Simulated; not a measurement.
Consider the isomerisation: `CN/C=C/C=O` → `C=C(C=N)OC`.

Gas-phase electronic energies from the program, PBE0-D4/def2-TZVP geometries. CBS: MP2 limit from def2 TZ/QZ plus the TZ coupled-cluster correction, frozen cores. Functionals use def2-TZVPP. One conformer a species, not always the lowest.

Problem. Is it downhill or uphill in electronic energy at CCSD(T)/CBS, and by how much? (An estimate is asked.)

Solution. The calculation gave: Uphill: ΔE = +70.2 kJ/mol.

Problem. What do these levels give: r2SCAN0-D4, revPBE, LC-ωPBE, CCSD/def2-SVP, MP2/def2-TZVPP, MP2/CBS(def2)? (Estimate.)

Solution. The calculation gave: r2SCAN0-D4 91.1, revPBE 102.6, LC-ωPBE 92.5, CCSD/def2-SVP 75.5, MP2/def2-TZVPP 79.1, MP2/CBS(def2) 81.8 kJ/mol.

Largest T1 diagnostic among the species: 0.015.

Leaving LDA and LC-ωPBE aside and taking each functional with its dispersion term where it has one, the values, not all of them listed here, spread over 20.1 kJ/mol, from ωB97M-V to PBE-D4. From r2SCAN to r2SCAN0 (25 % exact exchange), in def2-TZVPP and without D4, ΔE moves by −3.3 kJ/mol. At CCSD(T), def2-SVP lies +5.8 kJ/mol from the extrapolated value and def2-TZVPP −2.8 kJ/mol.

Wall-clock times of runs on species here (13 atoms): PBE-D4/def2-TZVPP single point (2 runs), 3.1 to 3.2 s each; CCSD(T)/def2-TZVPP single point (2 runs), 6.1 to 6.9 min each. They ran on 4 threads of Arm Neoverse V1. The hosts were shared, so the times are rough. The program was a development build.
